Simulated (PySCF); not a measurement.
```xyz
5

C     -0.1308     0.0009     0.0020
S      1.6057    -0.0109    -0.0241
H     -0.5086    -0.5224    -0.8890
H     -0.4815    -0.5102     0.9108
H     -0.4847     1.0425     0.0002
```

Charge 1, multiplicity 3.

Give the Mulliken and meta-Löwdin atomic charges from PySCF with B3LYP-D3(BJ)/def2-TZVP.


| atom | Mulliken (e) | meta-Löwdin (e) |
|---|---|---|
| C1 | -0.31 | -0.42 |
| S2 | 0.61 | 0.77 |
| H3 | 0.24 | 0.22 |
| H4 | 0.24 | 0.22 |
| H5 | 0.24 | 0.22 |
